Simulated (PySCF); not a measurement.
Isomers of C3H8N (doublet state), one GFN2-xTB conformer each. Single-point energies are computed at B3LYP/pcH-1 (PySCF, gas phase, no added dispersion term), electronic only. GFN2-xTB treats the open shell by occupation alone, and not every SCF solution was tested for stability.

Problem. Rank them by B3LYP/pcH-1 energy, lowest first (kJ/mol).
A. `[CH3:1][CH2:2][CH2:3][NH:4]` (doublet state) with C1–C2–C3–N4 180°, C2–C3–N4–H 0°
B. `[CH3:1][CH2:2][CH:3][NH2:4]` (doublet state) with C1–C2–C3–N4 87°, C2–C3–N4–H -143° and -11°
C. `[CH3:1][CH:2][CH2:3][NH2:4]` (doublet state) with C1–C2–C3–N4 -171°, C2–C3–N4–H 59° and 178°
D. `[CH2:1][CH2:2][CH2:3][NH2:4]` (doublet state) with H–C1–C2–C3 153° and -33°, C1–C2–C3–N4 174°, C2–C3–N4–H -178° and 63°

Solution. B (0.0), C (27.9), A (35.7), D (41.7).

Neighbours under 21 kJ/mol apart (C[CH]CN and CCC[NH]; CCC[NH] and [CH2]CCN) can change places with a better method, another conformer or zero-point energy. GFN2-xTB itself gives, in the same order: 0.0, 40.0, 30.7, 60.2. Both levels put the same isomer lowest; measured from each level's own lowest isomer, the values differ by up to 18.5 kJ/mol ([CH2]CCN: 60.2 against 41.7).

Cost: 4 timed runs behind this (inputs of 12 atoms) took 14 to 17 s of wall time each, on one thread (processor not recorded).
